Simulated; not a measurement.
We consider rutile PbO₂, described by BLYP (PAW).

Numerical settings: plane-wave cutoff 520 eV, 12×12×16 k mesh (along the axes of the cell as run), Fermi–Dirac smearing 0.05 eV, scalar-relativistic PAW data made under PBE.

The cell is scaled about its equilibrium volume:

Shape and atoms are relaxed at each volume.

```json
[
 {"V (Å³/atom)": "14.850", "P (GPa)": "4.26", "direct gap at Γ (eV)": "0.606", "c (Å)": "3.475", "a (Å)": "5.064"},
 {"V (Å³/atom)": "15.159", "P (GPa)": "1.98", "direct gap at Γ (eV)": "0.597", "c (Å)": "3.481", "a (Å)": "5.112"},
 {"V (Å³/atom)": "15.468", "P (GPa)": "0.00", "direct gap at Γ (eV)": "0.588", "c (Å)": "3.486", "a (Å)": "5.160"},
 {"V (Å³/atom)": "15.778", "P (GPa)": "-1.71", "direct gap at Γ (eV)": "0.580", "c (Å)": "3.490", "a (Å)": "5.208"},
 {"V (Å³/atom)": "16.087", "P (GPa)": "-3.19", "direct gap at Γ (eV)": "0.572", "c (Å)": "3.493", "a (Å)": "5.257"}
]
```

The gap at Γ is not the fundamental gap. Away from Γ, the top of the valence band and the bottom of the conduction band, at different k-points, lie within 0.01 eV of each other on the SCF mesh at the equilibrium volume; the smallest direct gap on that mesh is 0.03 eV. Both are less than the smearing, and the bands may touch or cross between mesh points, so this is no evidence of an insulator.

Note: the cell is over a tenth larger than the published one: BLYP tends to overestimate the volumes of solids.

Spin–orbit coupling is not included; it can change the bands where they nearly touch.
